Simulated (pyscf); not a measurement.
Thermochemistry of product channels of H₂N–In(Cl)–Cl (SMILES [NH2][In]([Cl])[Cl]) + HF (SMILES F) on the singlet surface, in kcal/mol, from CCSD(T)/def2-TZVPP + ΔMP2(QZVPP) energies (ideal gas, 1 atm, RRHO with modes under 100 cm⁻¹ raised to 100, one conformer, R ln 2 for chiral ones without a mode under 150 cm⁻¹). Single points on ωB97X-D3(BJ)/def2-SVP structures (PySCF, gas phase). Correlated levels are frozen-core, on RHF or UHF. ΔMP2 is the change of the MP2 total energy from the triple- to the quadruple-zeta basis.

```json
[
 {"products": "NH₃ (SMILES N) + F–In(Cl)–Cl (SMILES [F][In]([Cl])[Cl])", "ΔE": "…", "ΔH(298 K)": "-5.9", "ΔG(298 K)": "-5.8", "ΔG(1200 K)": "…"},
 {"products": "H₂N–In(F)–Cl (SMILES [NH2][In]([F])[Cl]) + HCl (SMILES Cl)", "ΔE": "+14.6", "ΔH(298 K)": "+13.3", "ΔG(298 K)": "+13.1", "ΔG(1200 K)": "+12.8"}
]
```

Task: Some entries are withheld; supply them.

Result: 
- NH₃ (SMILES N) + F–In(Cl)–Cl (SMILES [F][In]([Cl])[Cl]), ΔE: -6.7
- NH₃ (SMILES N) + F–In(Cl)–Cl (SMILES [F][In]([Cl])[Cl]), ΔG(1200 K): -3.7

These are energies of the channels, which say nothing of barriers. The CCSD(T) − MP2 part came from the unnamed code, without density fitting, on the same reference. The frozen core leaves the outer d or s,p core shells of the metals and heavy elements correlated in the MP2 and CC values, and def2-TZVPP describes them poorly, which can shift differences by a few kcal/mol. Elements past Kr carry the def2 core potentials, without spin-orbit coupling.
